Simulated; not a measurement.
A nudged elastic band was laid between two geometries of H2 + H7NSi2 (12 atoms, charge 0, multiplicity 1).

Theory: RKS r2SCAN-D4/6-31G*.

- movable images: 7
- climbing image: yes
- spring: 5.0 eV/Å²
- optimiser: quadratic models (default)
- start path: through a guess of the saddle point
- force threshold: 0.05 eV/Å
- iteration limit: 60
- end points: relaxed

Initial state:

```xyz
12
Properties=species:S:1:pos:R:3
Si 0.374 0.091 0.097
Si 0.412 0.057 2.450
H -0.956 -0.158 3.012
H 1.296 -1.023 2.982
H 0.907 1.358 2.994
H 1.775 0.264 -0.385
N -0.575 1.341 -0.659
H -1.580 1.319 -0.523
H -0.241 2.296 -0.575
H -0.145 -1.222 -0.384
H -3.616 -0.160 0.536
H -3.166 -0.033 1.113
```

Final state:

```xyz
12
Properties=species:S:1:pos:R:3
Si -0.341 -0.348 -0.984
Si -0.514 0.490 3.067
H -0.511 0.253 4.543
H 0.318 -0.563 2.433
H 0.059 1.843 2.831
H 0.919 -1.021 -0.568
N -0.533 1.083 -0.009
H -1.426 1.561 -0.059
H 0.215 1.769 -0.020
H -0.263 -0.138 -2.466
H -1.516 -1.220 -0.713
H -1.923 0.420 2.602
```

**Question.** What changes between the two ends?

**Answer.** Bonds broken: Si1–Si2, H11–H12. Bonds formed: Si1–H11, Si2–H12. H2 + H7NSi2 becomes H4Si + H5NSi.

**Question.** What energy profile does the band end with?

**Answer.** The run converged. The highest image is number 3 of 0 to 8, 2.54 eV above the first end and 2.81 eV above the last; the last end lies 0.28 eV below the first. Neighbouring images differ by up to 2.3 eV, so the band resolves the path poorly. A vibrational analysis at the climbing image gives one clearly imaginary mode, 1370i cm⁻¹: a first-order saddle point. The orbitals stay closed-shell, which can raise the energy where a bond breaks towards radicals; this wasn't checked here.

```csv
image,path coordinate (Å),energy (eV),Si1–Si2 (Å),H11–H12 (Å),Si1–H11 (Å)
0,0.00,0.00,2.35,0.74,4.02
1,1.11,0.05,2.36,0.74,3.25
2,2.22,0.51,2.38,0.75,2.51
3,3.32,2.54,2.61,1.13,1.71
4,5.02,0.19,3.44,1.93,1.49
5,6.72,-0.17,4.14,2.83,1.49
6,8.42,-0.17,4.38,3.12,1.49
7,10.12,-0.20,4.29,3.29,1.49
8,11.82,-0.28,4.14,3.72,1.49
```

**Question.** What is the geometry of the highest image?

**Answer.** 
```xyz
12
Properties=species:S:1:pos:R:3
Si -0.408 0.161 0.093
Si -0.047 -0.152 2.657
H -1.013 -0.677 3.671
H 1.117 -1.078 2.575
H 0.421 1.188 3.111
H 1.071 0.502 0.186
N -0.826 1.485 -0.907
H -1.763 1.696 -1.228
H -0.129 2.171 -1.173
H -0.467 -1.296 -0.204
H -2.075 0.082 0.485
H -1.396 0.048 1.392
```

The run took 5.7 min on 1 thread of AMD EPYC 9R45 96-Core Processor (Zen 5), with other jobs on the host, peak memory 0.16 GiB.
